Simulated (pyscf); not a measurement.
silanol (HO–SiH₃) + F–NbH(F)(F)–F → F–Nb(F)(F)(F)–O–SiH₃ + hydrogen (H₂) (multi-bond step; singlet surface; H–O, H–Nb, H–Si broken, Nb–O, H–H, H–Si formed). PySCF, gas phase, ωB97X-D3(BJ)/def2-SVP geometries. Energies in kcal/mol from the separated reactants.

| level | barrier | reaction energy |
|---|---|---|
| ωB97X-D3(BJ)/def2-TZVP | (withheld) | -35.8 |
| PBE/def2-TZVP | 17.1 | -32.9 |
| r²SCAN/def2-TZVP | 15.5 | -36.3 |
| B3LYP-D3(BJ)/def2-TZVP | 22.1 | -35.6 |
| PBE0-D3(BJ)/def2-TZVP | 18.1 | -33.4 |
| M06-2X/def2-TZVP | (withheld) | (withheld) |

Task: Fill in the missing entries.

Result: 
- ωB97X-D3(BJ)/def2-TZVP, barrier: 17.7
- M06-2X/def2-TZVP, barrier: 22.6
- M06-2X/def2-TZVP, reaction energy: -35.3

The functionals in the table span 7.0 kcal/mol in this barrier, from r²SCAN to M06-2X. On the reactant side the descent ends in an adduct with a Nb–O contact, 19.5 kcal/mol under the separated species and 37.2 kcal/mol under the saddle at ωB97X-D3(BJ)/def2-TZVP. What is counted as formed (Nb–O) is already present as a longer contact in the reactant adduct; forming that adduct is a step of its own. At the saddle there is also a short Nb–Si contact that neither side keeps. This is the saddle that the search found; another between the same sides may lie lower. Elements past Kr carry the def2 core potentials, without spin-orbit coupling.
